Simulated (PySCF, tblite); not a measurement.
# C₄H₉N: protonation, NMR shifts, part 2 of 3

tblite 0.8.0 and PySCF 2.14.0. Atoms count from 0.

### Step 7. Optimising the geometry with GFN2-xTB

This step treats C4H10N+, `C[NH+]1CCC1`.

Job settings and geometry (Å):

```
{"job": {"kind": "relax", "xc": "GFN2-xTB", "basis": "xTB"}, "charge": 1, "multiplicity": 1}
C      1.762900     0.218200     0.320000
N      0.337000     0.033500     0.522300
C     -0.601800     0.959600    -0.001500
C     -1.589200    -0.192400    -0.244900
C     -0.342200    -1.098300    -0.076600
H      2.004600     0.305800    -0.762600
H      2.321600    -0.607200     0.741200
H      2.094200     1.154000     0.833200
H     -0.917300     1.778300     0.668700
H     -0.300300     1.411600    -0.963800
H     -2.294900    -0.339900     0.604800
H     -2.144000    -0.249800    -1.174600
H     -0.420800    -2.013000     0.533100
H      0.093100    -1.362300    -1.090100
H      0.160500     0.130500     1.566300
```

Log:

```text
step      E/eV     max force
  0    -439.07482    3.079
  1    -439.28558    0.786
  2    -439.31545    0.640
  3    -439.34016    0.480
  4    -439.35181    0.343
  5    -439.36442    0.258
  6    -439.37044    0.155
  7    -439.37459    0.147
  8    -439.37685    0.118
  9    -439.37829    0.096
 10    -439.37923    0.083
 11    -439.37993    0.061
 12    -439.38058    0.073
 13    -439.38138    0.072
 14    -439.38243    0.080
 15    -439.38370    0.108
 16    -439.38491    0.111
 17    -439.38582    0.101
 18    -439.38654    0.091
 19    -439.38727    0.088
 20    -439.38817    0.102
 21    -439.38913    0.081
 22    -439.38997    0.071
 23    -439.39066    0.074
 24    -439.39140    0.094
 25    -439.39233    0.098
 26    -439.39337    0.081
 27    -439.39434    0.076
 28    -439.39518    0.078
 29    -439.39614    0.094
 30    -439.39743    0.095
 31    -439.39898    0.091
 32    -439.40028    0.078
 33    -439.40108    0.058
 34    -439.40157    0.054
 35    -439.40189    0.044
 36    -439.40207    0.029
 37    -439.40217    0.021
 38    -439.40225    0.028
 39    -439.40235    0.026
 40    -439.40245    0.030
 41    -439.40253    0.025
 42    -439.40258    0.025
 43    -439.40263    0.028
 44    -439.40268    0.023
 45    -439.40274    0.019
 46    -439.40278    0.021
 47    -439.40282    0.021
 48    -439.40285    0.018
 49    -439.40287    0.011
 50    -439.40289    0.007
```

Relaxation path: (not every step is listed)

```
step  energy from step 0 (eV)  largest force (eV/Å)
   0                   0.0000                3.0793
   1                  -0.2108                0.7861
   2                  -0.2406                0.6399
   3                  -0.2653                0.4799
   4                  -0.2770                0.3430
   5                  -0.2896                0.2577
   6                  -0.2956                0.1550
   7                  -0.2998                0.1469
   8                  -0.3020                0.1176
  11                  -0.3051                0.0610
  14                  -0.3076                0.0804
  17                  -0.3110                0.1011
  20                  -0.3134                0.1017
  23                  -0.3158                0.0745
  26                  -0.3186                0.0811
  29                  -0.3213                0.0944
  32                  -0.3255                0.0785
  35                  -0.3271                0.0438
  38                  -0.3274                0.0277
  41                  -0.3277                0.0255
  44                  -0.3279                0.0229
  45                  -0.3279                0.0185
  46                  -0.3280                0.0208
  47                  -0.3280                0.0215
  48                  -0.3280                0.0175
  49                  -0.3281                0.0108
  50                  -0.3281                0.0073
```

Distances of close pairs at the start and the end, largest changes first:

```
  bond  before (Å)  after (Å)  change (Å)
 N1–C2       1.419      1.496      +0.077
 N1–C4       1.449      1.496      +0.047
C4–H13       1.134      1.089      -0.045
N1–H14       1.063      1.023      -0.040
 C0–H7       1.118      1.089      -0.028
C3–H10       1.114      1.086      -0.028
 C0–H5       1.113      1.089      -0.024
 C3–C4       1.550      1.533      -0.018
```

The next job starts from the end point, and lists it.

### Step 8. Harmonic vibrations with GFN2-xTB

Job settings and geometry (Å):

```
{"job": {"kind": "ir", "xc": "GFN2-xTB", "basis": "xTB"}, "charge": 1, "multiplicity": 1}
C      1.760257     0.241242     0.233396
N      0.362500     0.039689     0.619495
C     -0.657647     0.985725     0.070020
C     -1.559596    -0.190888    -0.318403
C     -0.375631    -1.108415     0.006752
H      1.840654     0.276703    -0.851885
H      2.374512    -0.577166     0.606027
H      2.131781     1.178662     0.644943
H     -1.045559     1.691518     0.801310
H     -0.255491     1.531128    -0.782237
H     -2.415086    -0.325054     0.337292
H     -1.898954    -0.205733    -1.348811
H     -0.558498    -1.934498     0.690814
H      0.149343    -1.476275    -0.873605
H      0.310911     0.001809     1.640354
```

Log:

```text
mode    cm-1     km/mol
  1      86.6      0.63
  2     223.1      0.01
  3     330.1      0.20
  4     421.1      0.13
  5     670.3      5.40
  6     800.9      4.85
  7     821.3      3.34
  8     906.0      6.63
  9     969.9      9.53
 10    1003.3     18.81
 11    1025.1     12.63
 12    1036.0      0.12
 13    1051.6      1.62
 14    1138.8      0.32
 15    1144.7      3.33
 16    1152.4      1.15
 17    1168.2      0.05
 18    1215.6      1.89
 19    1230.4      7.53
 20    1244.0     27.14
 21    1258.3     16.10
 22    1260.3      5.25
 23    1295.5     18.96
 24    1409.2     12.48
 25    1441.6     31.76
 26    1443.9     18.00
 27    1453.1     12.74
 28    1456.2      9.33
 29    1476.1      6.55
 30    3026.4      0.28
 31    3028.6      0.23
 32    3034.2      0.16
 33    3037.5      2.43
 34    3046.3      0.01
 35    3048.0      0.09
 36    3050.2      0.49
 37    3059.2      1.19
 38    3072.5      0.36
 39    3252.5     25.14
ZPE 363.597  H(298)-E 380.503  G(298)-E 289.316 kJ/mol  S 305.84 J/(mol K)
```

The strongest bands and the atoms that carry them (share of the mass-weighted mode):

```
cm⁻¹  km/mol                                 atoms
1003    18.8                     H5 27 %, H14 15 %
1244    27.1           H14 23 %, H10 20 %, C3 15 %
1258    16.1   H12 14 %, C4 14 %, H8 14 %, C2 13 %
1296    19.0                     H14 48 %, N1 21 %
1442    31.8  H8 22 %, H9 21 %, H12 19 %, H13 19 %
1444    18.0  H7 17 %, H6 17 %, H12 12 %, H13 12 %
1453    12.7             H6 21 %, H7 19 %, H5 13 %
3252    25.1                              H14 93 %
```

### Step 9. Relaxing the molecule at PBE0-D3(BJ)/def2-SVP

This step treats C₄H₁₀N+, `C[NH+]1CCC1`.

The job, as its differences from that of step 8:

```diff
@@ -1,2 +1,2 @@
-{"job": {"kind": "ir", "xc": "GFN2-xTB", "basis": "xTB"}, "charge": 1, "multiplicity": 1}
+{"job": {"xc": "PBE0", "basis": "def2-SVP", "d3": "d3bj", "grid": 1, "kind": "geom"}, "charge": 1, "multiplicity": 1}
 C      1.760257     0.241242     0.233396
```

Log:

```text
step   0  E = -212.52842784  max force = 0.014157
step   1  E = -212.53015833  max force = 0.002349
step   2  E = -212.53022351  max force = 0.000347
step   3  E = -212.53024141  max force = 0.001313
step   4  E = -212.53024289  max force = 0.000469
step   5  E = -212.53024326  max force = 0.000034
optimisation converged
```

It took 25 s on 1 thread of Intel Xeon Platinum 8375C at 2.90GHz, shared host; peak memory 0.53 GiB.

Relaxation path:

```
step  energy from step 0 (eV)  largest force component (eV/Å)
   0                   0.0000                          0.7280
   1                  -0.0471                          0.1208
   2                  -0.0489                          0.0178
   3                  -0.0493                          0.0675
   4                  -0.0494                          0.0241
   5                  -0.0494                          0.0017
```

Distances of close pairs at the start and the end, largest changes first:

```
  bond  before (Å)  after (Å)  change (Å)
 N1–C2       1.496      1.517      +0.021
 N1–C4       1.496      1.516      +0.020
C3–H10       1.086      1.098      +0.012
C3–H11       1.085      1.096      +0.011
 C2–H8       1.088      1.098      +0.010
C4–H12       1.088      1.098      +0.010
 C2–H9       1.089      1.098      +0.010
C4–H13       1.089      1.098      +0.009
```

The final coordinates are the input of the step that follows.

```
                         at the end point                value
  point group (found at 0.08 Å tolerance)                   Cs
rotational constants (GHz, main isotopes)  9.915, 4.264, 3.425
```

### Step 10. Harmonic vibrations (C₄H₁₀N+): PBE0-D3(BJ)/def2-SVP

Job settings and geometry (Å):

```
{"job": {"xc": "PBE0", "basis": "def2-SVP", "d3": "d3bj", "grid": 2, "kind": "hessian"}, "charge": 1, "multiplicity": 1}
C      1.787799     0.247124     0.313706
N      0.355387     0.044955     0.592949
C     -0.670262     0.987925    -0.005978
C     -1.588811    -0.202183    -0.301458
C     -0.381584    -1.112112    -0.052676
H      1.936094     0.293676    -0.772544
H      2.358814    -0.592604     0.731312
H      2.116465     1.187863     0.774689
H     -0.998346     1.765562     0.695787
H     -0.233647     1.453121    -0.900087
H     -2.386029    -0.328198     0.443476
H     -2.029953    -0.240433    -1.304484
H     -0.483561    -1.979505     0.612271
H      0.158871    -1.403104    -0.963604
H      0.219662     0.003617     1.608982
```

Log:

```text
coarse grid: 11608 points
cycle   1  E = -212.4709860007  dE =  6.941e-01  |g| = 3.514e-01  |ddm| = 3.640e+00
cycle   2  E = -212.4557438339  dE =  1.524e-02  |g| = 4.703e-01  |ddm| = 8.201e-01
cycle   3  E = -212.5020183954  dE = -4.627e-02  |g| = 3.604e-02  |ddm| = 3.538e-01
cycle   4  E = -212.5022360600  dE = -2.177e-04  |g| = 1.779e-02  |ddm| = 4.735e-02
cycle   5  E = -212.5023074589  dE = -7.140e-05  |g| = 4.001e-03  |ddm| = 1.824e-02
cycle   6  E = -212.5023113359  dE = -3.877e-06  |g| = 4.950e-04  |ddm| = 4.100e-03
final grid: 109544 points
cycle   7  E = -212.5302474824  dE = -3.023e-05  |g| = 7.092e-03  |ddm| = 2.923e-02
cycle   8  E = -212.5302458882  dE =  1.594e-06  |g| = 7.606e-03  |ddm| = 1.379e-02
cycle   9  E = -212.5302608621  dE = -1.497e-05  |g| = 4.330e-04  |ddm| = 7.260e-03
cycle  10  E = -212.5302608993  dE = -3.726e-08  |g| = 1.494e-04  |ddm| = 4.804e-04
cycle  11  E = -212.5302609040  dE = -4.706e-09  |g| = 3.481e-05  |ddm| = 1.307e-04
cycle  12  E = -212.5302609043  dE = -2.057e-10  |g| = 1.524e-05  |ddm| = 4.061e-05
cycle  13  E = -212.5302609043  dE = -5.161e-11  |g| = 1.510e-06  |ddm| = 1.275e-05
converged SCF energy = -212.5302609043

mode    cm-1
  1     123.5
  2     232.5
  3     329.9
  4     428.5
  5     650.5
  6     770.1
  7     805.2
  8     913.2
  9     923.6
 10     988.9
 11    1013.6
 12    1050.8
 13    1065.6
 14    1138.3
 15    1186.2
 16    1196.1
 17    1231.8
 18    1285.8
 19    1290.7
 20    1313.1
 21    1346.1
 22    1347.5
 23    1428.0
 24    1438.0
 25    1462.8
 26    1465.3
 27    1470.9
 28    1479.2
 29    1498.4
 30    3088.7
 31    3122.9
 32    3125.7
 33    3130.3
 34    3200.2
 35    3206.3
 36    3210.2
 37    3210.6
 38    3214.3
 39    3485.8
ZPE 376.041  H(298)-E 392.689  G(298)-E 302.001 kJ/mol  S 304.17 J/(mol K)
```

It took 3.7 min on 1 thread of Intel Xeon Platinum 8375C at 2.90GHz, shared host; peak memory 1.7 GiB.

Zero-point energy 376.04 kJ/mol (xTB gave 363.60).

### Step 11. Single point (C₄H₁₀N+): wB97X-D3(BJ)/def2-TZVP

Geometry: PBE0-D3(BJ)/def2-SVP.

The job, as its differences from that of step 10:

```diff
@@ -1,2 +1,2 @@
-{"job": {"xc": "PBE0", "basis": "def2-SVP", "d3": "d3bj", "grid": 2, "kind": "hessian"}, "charge": 1, "multiplicity": 1}
+{"job": {"kind": "sp", "xc": "wB97X", "basis": "def2-TZVP", "d3": "d3bj", "grid": 2}, "charge": 1, "multiplicity": 1}
 C      1.787799     0.247124     0.313706
```

Log:

```text
coarse grid: 11608 points
cycle   1  E = -213.0837333433  dE =  1.048e+00  |g| = 4.336e-01  |ddm| = 2.524e+00
cycle   2  E = -213.1062037350  dE = -2.247e-02  |g| = 3.962e-01  |ddm| = 6.846e-01
cycle   3  E = -213.1371068345  dE = -3.090e-02  |g| = 4.376e-02  |ddm| = 2.016e-01
cycle   4  E = -213.1374846524  dE = -3.778e-04  |g| = 2.015e-02  |ddm| = 7.861e-02
cycle   5  E = -213.1375726526  dE = -8.800e-05  |g| = 3.441e-03  |ddm| = 2.163e-02
cycle   6  E = -213.1375755332  dE = -2.881e-06  |g| = 8.371e-04  |ddm| = 6.535e-03
final grid: 109544 points
cycle   7  E = -213.1205312453  dE = -5.404e-05  |g| = 3.203e-03  |ddm| = 3.901e-02
cycle   8  E = -213.1205329017  dE = -1.656e-06  |g| = 1.927e-03  |ddm| = 4.137e-03
cycle   9  E = -213.1205336744  dE = -7.727e-07  |g| = 3.340e-04  |ddm| = 1.259e-03
cycle  10  E = -213.1205336985  dE = -2.408e-08  |g| = 1.595e-04  |ddm| = 3.964e-04
cycle  11  E = -213.1205337041  dE = -5.580e-09  |g| = 3.164e-05  |ddm| = 1.135e-04
converged SCF energy = -213.1205337041
```

Run time: 12 s. Hardware: 1 thread of Intel Xeon Platinum 8375C at 2.90GHz, shared host; peak memory 0.72 GiB.

### Step 12. Protonation: wB97X-D3(BJ)/def2-TZVP

This step combines the energies above: geometries from PBE0-D3(BJ)/def2-SVP, zero-point and thermal terms from PBE0-D3(BJ)/def2-SVP.

Job settings and geometry (Å):

```
{"job": {"kind": "pa", "geom": {"xc": "PBE0", "basis": "def2-SVP", "d3": "d3bj", "grid": 1}, "hess": 1, "level": {"xc": "wB97X", "basis": "def2-TZVP", "d3": "d3bj"}}, "charge": 0, "multiplicity": 1}
C      1.746677     0.224274     0.325235
N      0.347748     0.024856     0.545283
C     -0.619243     0.967238    -0.004728
C     -1.586755    -0.207033    -0.224253
C     -0.338938    -1.094481    -0.087982
H      2.015605     0.307499    -0.753802
H      2.321217    -0.613077     0.752234
H      2.082725     1.145011     0.828161
H     -0.926330     1.785186     0.669911
H     -0.290896     1.414250    -0.969076
H     -2.287947    -0.335929     0.611719
H     -2.135551    -0.243095    -1.174483
H     -0.409645    -2.015369     0.516521
H      0.085667    -1.360412    -1.081236
```

Output (the driver's rows laid out field by field):

```text
protonation site by site, wB97X-D3(BJ)/def2-TZVP // PBE0-D3(BJ)/def2-SVP

row 1
  formula                 C4H10N
  charge                  1
  multiplicity            1
  smiles                  C[NH+]1CCC1
  kept                    yes
  pieces                  1
  point_group             Cs
  atom                    1
  element                 N
  electronic              1003.92
  enthalpy                968.91
  free_energy             937.23
  share_gas               1.0
```

Run time: 8.2 min. Hardware: 1 thread of Intel Xeon Platinum 8375C at 2.90GHz, shared host; peak memory 0.72 GiB.

Energy given off on adding a proton (kJ/mol, gas phase, 298 K for the thermal columns):

```
site      product  electronic  enthalpy  free energy
  N1  C[NH+]1CCC1      1003.9     968.9        937.2
```

(Continued in part 3 of 3.)
